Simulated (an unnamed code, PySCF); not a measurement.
The scaffold formyl-X carries different groups X. Isolated molecules, 0 K electronic values unless said otherwise. One relaxed conformer stands for each flexible species; it need not be the lowest. Strings in code marks are SMILES.

Quantity: vertical ionisation energy (energy after one electron is removed minus that of the parent at the parent's geometry), in eV.

Level 1: PBE-D3(BJ)/def2-TZVP // B3LYP-D3(BJ)/def2-TZVP (PySCF)
Level 2: B3LYP/6-31G* // B3LYP-D3(BJ)/def2-TZVP (PySCF)
Level 3: minus the HOMO energy of HF/3-21G // B3LYP-D3(BJ)/def2-TZVP (PySCF)
Level 4: HF/cc-pVTZ // B3LYP-D3(BJ)/def2-TZVP (unnamed code)

```tsv
species	level 2	level 3	level 4
`[C-]#[N+]C=O`	11.45	13.11	10.46
`O=C[SiH3]`	9.45	10.55	8.49
`CC=O`	9.99	11.27	8.81
`CCC=O` (C–C–C–O torsion 124°)	9.71	11.07	8.65
`O=CO` (O–C–O–H torsion 0°)	11.25	12.54	9.97
```

What does level 1 give for each, and how far do the other levels lie from it on average?


- `[C-]#[N+]C=O`: 11.15
- `O=C[SiH3]`: 9.39
- `CC=O`: 9.98
- `CCC=O` (C–C–C–O torsion 124°): 9.63
- `O=CO` (O–C–O–H torsion 0°): 11.28
Mean absolute difference from level 1, which has limits of its own, over these rows (drawn at random from the members that have all these levels): level 2 0.094 eV, level 3 1.42 eV, level 4 1.01 eV.
